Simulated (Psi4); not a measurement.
**C3H7 (methylethyl) at UPBE0/6-311+G(d,p)**

What is the vertical electron affinity of C3H7 (methylethyl) at UPBE0/6-311+G**? 

The calculation is run with Psi4 1.11.

3 further runs of the same task are left out: 3 set aside as unsound or not needed.

## 1. The structure to begin with

The species is C3H7 (10 atoms), meant as a doublet with charge 0. As SMILES, `C[CH]C`. Geometry: relaxed at PBE0-D4/def2-TZVP.

Bond lengths: C1–C2 1.481 Å, C2–C3 1.481 Å, C1–H4 1.096 Å, C1–H5 1.092 Å, C1–H6 1.102 Å, C2–H7 1.084 Å, C3–H8 1.096 Å, C3–H9 1.092 Å, C3–H10 1.102 Å. Some angles: C1–C2–C3 120.7°, C1–C2–H7 119.0°, C3–C2–H7 119.0°, C2–C1–H4 111.4°, C2–C1–H5 112.2°, C2–C1–H6 111.9°, C2–C3–H8 111.4°, C2–C3–H9 112.2°, C2–C3–H10 111.9°, H4–C1–H5 108.1°.

## 2. Energy and forces at UPBE0/6-311+G(d,p)

Contents of c3h7.json:

```json
{
  "schema_name": "qcschema_input",
  "schema_version": 1,
  "molecule": {
    "schema_name": "qcschema_molecule",
    "schema_version": 2,
    "symbols": ["C", "C", "C", "H", "H", "H", "H", "H", "H", "H"],
    "geometry": [-1.26762828, 1.46397083, -1.49118288, 0.79746442, -0.28345892, -0.77459874, 0.87399833, -1.43524699, 1.77483078, -3.12258345, 0.68918312, -0.98964957, -1.27046287, 1.87763188, -3.51224498, -1.12136348, 3.28736757, -0.49605311, 2.45928958, -0.3994881, -1.9672049, -0.96508313, -2.23157758, 2.30093053, 2.28430094, -2.9345557, 1.90937928, 1.33206795, -0.03401507, 3.24579359],
    "molecular_charge": 0,
    "molecular_multiplicity": 2,
    "fix_symmetry": "c1",
    "fix_com": true,
    "fix_orientation": true
  },
  "driver": "gradient",
  "model": {
    "method": "pbe0",
    "basis": "6-311+G**"
  },
  "keywords": {
    "reference": "uks",
    "puream": true,
    "e_convergence": 1e-09,
    "d_convergence": 1e-08,
    "scf_type": "pk",
    "dft_radial_points": 99,
    "dft_spherical_points": 590,
    "maxiter": 100,
    "scf_properties": ["MULLIKEN_CHARGES", "DIPOLE", "MAYER_INDICES"]
  }
}
```

Launch:

```
$ psi4 --qcschema c3h7.json -n 1 --memory 1600MB
```

stdout, cut to the lines that bear on the results:

```text
[...]
  Running in c1 symmetry.
[...]
  Nuclear repulsion =   75.722075162325197
[...]
  Multiplicity = 2
[...]
  Nalpha       = 13
  Nbeta        = 12
[...]
    Number of basis functions: 108
[...]
   @UKS iter   1:  -117.94176968780602   -2.62853e-01   8.20328e-03 DIIS/ADIIS
[...]
   @UKS iter  12:  -118.35570823283925   -4.26326e-12   9.69120e-09 DIIS
[...]
   @S^2 Observed:                7.549657604E-01
[...]
    Orbital Energies [Eh]
    ---------------------
    Alpha Occupied:
       1A    -10.225206     2A    -10.210303     3A    -10.210291
       4A     -0.810068     5A     -0.712901     6A     -0.589284
       7A     -0.468817     8A     -0.445753     9A     -0.423883
      10A     -0.397632    11A     -0.367489    12A     -0.359578
      13A     -0.197007
    Alpha Virtual:
      14A      0.016616    15A      0.038031    16A      0.041152
      17A      0.053758    18A      0.071861    19A      0.080927
      20A      0.087567    21A      0.092015    22A      0.110415
      23A      0.123729    24A      0.129618    25A      0.145350
[...]
  @UKS Final Energy:  -118.35570823283925
   => Energetics <=
    Nuclear Repulsion Energy =             75.7220751623251971
    One-Electron Energy =                -307.4578378140737414
    Two-Electron Energy =                 127.6071567372205067
    DFT Exchange-Correlation Energy =     -14.2271023183112213
    Empirical Dispersion Energy =           0.0000000000000000
    VV10 Nonlocal Energy =                  0.0000000000000000
    Total Energy =                       -118.3557082328392482
[...]
 Multipole Moments:
 ------------------------------------------------------------------------------------
     Multipole            Electronic (a.u.)      Nuclear  (a.u.)        Total (a.u.)
 ------------------------------------------------------------------------------------
 L = 1.  Multiply by 2.5417464519 to convert [e a0] to [Debye]
 Dipole X            :         -2.0233175            2.0191724           -0.0041451
 Dipole Y            :          1.3455105           -1.2738644            0.0716461
 Dipole Z            :          2.5210795           -2.4547542            0.0663253
 Magnitude           :                                                    0.0977210
[...]
  Mulliken Charges: (a.u.)
   Center  Symbol    Alpha    Beta     Spin     Total
       1     C     3.26109  3.36008 -0.09899 -0.62117
       2     C     3.47210  2.41004  1.06205  0.11786
       3     C     3.26108  3.36008 -0.09900 -0.62116
       4     H     0.43444  0.40748  0.02696  0.15808
       5     H     0.42131  0.41567  0.00564  0.16301
       6     H     0.45066  0.38563  0.06503  0.16372
       7     H     0.39290  0.45225 -0.05935  0.15485
       8     H     0.43445  0.40748  0.02697  0.15807
       9     H     0.42130  0.41567  0.00564  0.16303
      10     H     0.45067  0.38563  0.06505  0.16370
[...]
  -Total Gradient:
     Atom            X                  Y                   Z
    ------   -----------------  -----------------  -----------------
       1        0.000786713562    -0.000686019064     0.000350806682
       2       -0.000762278112     0.000358311378     0.000763249449
       3       -0.000007843820     0.000412388770    -0.001016168633
       4        0.000849909796     0.000264888122    -0.000088917266
       5        0.000106654097    -0.000217685125     0.000831904391
       6       -0.000039989256    -0.000827376309    -0.000359913280
       7       -0.000788391551     0.000071300211     0.000584952640
       8        0.000681383991     0.000443845348    -0.000281395899
       9       -0.000586017374     0.000709318823    -0.000143283713
      10       -0.000239868089    -0.000528658710    -0.000641134932
[...]
```

Run time: 74 s. Hardware: 1 thread of Intel Xeon at 2.70GHz, shared host; peak memory 0.62 GiB.

## 3. The singlet anion: a single-point energy at PBE0/6-311+G(d,p)

Contents of c3h7.dat:

```
memory 1600 mb

molecule {
  -1 1
  C
  C 1 1.480903
  C 2 1.480946 1 120.69243
  H 1 1.096392 2 111.4187 3 -47.93487
  H 1 1.091673 4 108.11374 2 123.67582
  H 1 1.101967 5 107.01887 4 -113.72386
  H 2 1.084159 1 119.00379 5 23.88601
  H 3 1.09645 2 111.42036 7 -145.24352
  H 3 1.091566 8 108.11541 2 -123.69202
  H 3 1.102037 9 107.01361 8 113.71074
  symmetry c1
}

set globals {
  reference            rks
  puream               true
  e_convergence        1e-09
  d_convergence        1e-08
  scf_type             pk
  dft_radial_points    99
  dft_spherical_points 590
}

energy_value, wavefunction = energy('pbe0/6-311+G**', return_wfn=True)
print_variables()
```

Launch:

```
$ psi4 c3h7.dat c3h7.out -n 1
```

c3h7.out, cut to the lines that bear on the results:

```text
[...]
  Running in c1 symmetry.
[...]
  Nuclear repulsion =   75.722083616104257
[...]
  Multiplicity = 1
[...]
  Nalpha       = 13
  Nbeta        = 13
[...]
    Number of basis functions: 108
[...]
   @RKS iter   1:  -117.55881657258269    1.20101e-01   1.07602e-02 DIIS/ADIIS
[...]
   @RKS iter  14:  -118.32283618117849   -1.08002e-11   4.57960e-09 DIIS
[...]
    Orbital Energies [Eh]
    ---------------------
    Doubly Occupied:
       1A    -10.006484     2A    -10.006476     3A     -9.937262
       4A     -0.569669     5A     -0.499847     6A     -0.347135
       7A     -0.249475     8A     -0.222196     9A     -0.207109
      10A     -0.187131    11A     -0.147006    12A     -0.128988
      13A      0.092426
[...]
  @RKS Final Energy:  -118.32283618117849
   => Energetics <=
    Nuclear Repulsion Energy =             75.7220836161042570
    One-Electron Energy =                -312.9838145435694514
    Two-Electron Energy =                 133.3223544547996369
    DFT Exchange-Correlation Energy =     -14.3834597085129587
    Empirical Dispersion Energy =           0.0000000000000000
    VV10 Nonlocal Energy =                  0.0000000000000000
    Total Energy =                       -118.3228361811785021
[...]
 Multipole Moments:
 ------------------------------------------------------------------------------------
     Multipole            Electronic (a.u.)      Nuclear  (a.u.)        Total (a.u.)
 ------------------------------------------------------------------------------------
 L = 1.  Multiply by 2.5417464519 to convert [e a0] to [Debye]
 Dipole X            :          0.0967276           -0.1977489           -0.1010214
 Dipole Y            :          0.3547284           -0.8047478           -0.4500194
 Dipole Z            :          0.2018201           -0.4580966           -0.2562765
 Magnitude           :                                                    0.5276366
[...]
```

Wall time 52 s (1 thread of Intel Xeon at 2.70GHz, shared host); peak memory 0.61 GiB.

## 4. Summary of results

Level: UPBE0/6-311+G**.

| quantity | value |
| --- | --- |
| doublet C3H7: total energy | -118.35571 Eh |
| doublet C3H7: dipole moment | 0.25 D |
| doublet C3H7: HOMO energy (highest over α and β) | -5.36 eV |
| doublet C3H7: LUMO energy (lowest over α and β) | -0.82 eV |
| doublet C3H7: ⟨S²⟩ | 0.755 |
| doublet C3H7: largest force on an atom | 0.058 eV/Å |
| singlet anion: total energy | -118.32284 Eh |
| singlet anion: HOMO energy | 2.52 eV |
| singlet anion: LUMO energy | 4.27 eV |
| singlet anion: HOMO–LUMO gap (to an unbound level, set by the basis) | 1.76 eV |
| vertical electron affinity (to the singlet anion) | -0.894 eV |

**Reading.** The anion lies 0.89 eV (86.3 kJ/mol) above the neutral: the electron isn't bound at this level, and such a value depends on the basis. The HOMO (singlet anion) lies at positive energy, 2.52 eV; only total energies tell whether the electron is bound.
